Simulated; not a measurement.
Input (HF/def2-TZVP):

Input:
```yaml
crystal:
  periodic: [false, false, false]
  atoms:
    - {symbol: F, position_ang: [-0.00000000, -0.00000000, -1.07291806]}
    - {symbol: Cl, position_ang: [0.00000000, 0.00000000, 0.56801544]}
basis:
  gaussian:
    orbitals: def2-TZVP
hamiltonian:
  xc: {name: HF}
relax: {f_tol: 0.003, max_steps: 100}
```

Output:

```
Functional definition: HF
integrals: 0.01 GiB planned
519 factors; their error is unknown
mean field: 0.09 GiB planned
mean field evaluation 1: about -15207.5365 eV, gradient 2.0e1 eV
mean field evaluation 2: about -15208.0918 eV, gradient 9.5e0 eV
mean field evaluation 4: about -15208.2182 eV, gradient 5.8e-1 eV
mean field evaluation 8: about -15208.4387 eV, gradient 3.8e-1 eV
mean field -15208.43874996 eV, -558.8998154108 hartree, gradient 1.2e-5 eV, S^2 0.000000; 0 other end points of the search recorded, 0 dependent functions left out
the calculation of the forces begins
reference -15208.43874996 eV, -558.8998154108 hartree; 13, 13 occupied and 55, 55 virtual orbitals, 519 factors
relax step   1: F+E_penalty+E_count = -15208.43874996 eV  Δ(F+E_penalty+E_count) = +0.000e0 eV  max|allowed force component| = 1.879e0 eV/Å  Δτ_max = 0.0000 Å  (33 SCF iters, accepted)
these checks for a lower state are left out or cut short: starts, cluster_reference, orbital_swaps, neighbouring_geometries, increment
integrals: 0.01 GiB planned
519 factors; their error is unknown
mean field: 0.09 GiB planned
mean field evaluation 16: about -15208.2509 eV, gradient 1.6e0 eV
mean field -15208.47647010 eV, -558.9012016007 hartree, gradient 2.1e-5 eV, S^2 0.000000; 0 other end points of the search recorded, 0 dependent functions left out
the calculation of the forces begins
reference -15208.47647010 eV, -558.9012016007 hartree; 13, 13 occupied and 55, 55 virtual orbitals, 519 factors
relax step   2: F+E_penalty+E_count = -15208.47647010 eV  Δ(F+E_penalty+E_count) = -3.772e-2 eV  max|allowed force component| = 1.132e0 eV/Å  Δτ_max = 0.0125 Å  (31 SCF iters, accepted)
these checks for a lower state are left out or cut short: starts, cluster_reference, orbital_swaps, neighbouring_geometries, increment
integrals: 0.01 GiB planned
519 factors; their error is unknown
mean field: 0.09 GiB planned
mean field -15208.49504773 eV, -558.9018843157 hartree, gradient 1.9e-5 eV, S^2 0.000000; 0 other end points of the search recorded, 0 dependent functions left out
the calculation of the forces begins
reference -15208.49504773 eV, -558.9018843157 hartree; 13, 13 occupied and 55, 55 virtual orbitals, 519 factors
relax step   3: F+E_penalty+E_count = -15208.49504773 eV  Δ(F+E_penalty+E_count) = -1.858e-2 eV  max|allowed force component| = 1.470e-1 eV/Å  Δτ_max = 0.0181 Å  (31 SCF iters, accepted)
these checks for a lower state are left out or cut short: starts, cluster_reference, orbital_swaps, neighbouring_geometries, increment
integrals: 0.01 GiB planned
519 factors; their error is unknown
mean field: 0.09 GiB planned
mean field evaluation 32: about -15208.4952 eV, gradient 3.9e-1 eV
mean field -15208.49531827 eV, -558.9018942582 hartree, gradient 2.1e-5 eV, S^2 0.000000; 0 other end points of the search recorded, 0 dependent functions left out
the calculation of the forces begins
reference -15208.49531827 eV, -558.9018942582 hartree; 13, 13 occupied and 55, 55 virtual orbitals, 519 factors
relax step   4: F+E_penalty+E_count = -15208.49531827 eV  Δ(F+E_penalty+E_count) = -2.705e-4 eV  max|allowed force component| = 2.673e-2 eV/Å  Δτ_max = 0.0023 Å  (32 SCF iters, accepted)
these checks for a lower state are left out or cut short: starts, cluster_reference, orbital_swaps, neighbouring_geometries, increment
integrals: 0.01 GiB planned
519 factors; their error is unknown
mean field: 0.09 GiB planned
mean field -15208.49532769 eV, -558.9018946041 hartree, gradient 2.1e-5 eV, S^2 0.000000; 0 other end points of the search recorded, 0 dependent functions left out
the calculation of the forces begins
reference -15208.49532769 eV, -558.9018946041 hartree; 13, 13 occupied and 55, 55 virtual orbitals, 519 factors
relax step   5: F+E_penalty+E_count = -15208.49532769 eV  Δ(F+E_penalty+E_count) = -9.413e-6 eV  max|allowed force component| = 6.109e-4 eV/Å  Δτ_max = 0.0003 Å  (32 SCF iters, accepted)
integrals: 0.01 GiB planned
519 factors; their error is unknown
mean field: 0.09 GiB planned
mean field evaluation 64: about -15208.4953 eV, gradient 2.1e-5 eV
mean field -15208.49532769 eV, -558.9018946041 hartree, gradient 2.1e-5 eV, S^2 0.000000; 1 other end points of the search recorded, 0 dependent functions left out
the calculation of the forces begins
reference -15208.49532769 eV, -558.9018946041 hartree; 13, 13 occupied and 55, 55 virtual orbitals, 519 factors
Total energy: -15208.49532769 eV, -558.9018946041 hartree
Atom 0 at     0.000000     0.000000    -1.044279 Å, force     0.000000     0.000000     0.000611 eV/Å
Atom 1 at    -0.000000    -0.000000     0.539377 Å, force    -0.000000    -0.000000    -0.000611 eV/Å
Dipole moment:     0.000000    -0.000000     0.219232 e Å
```
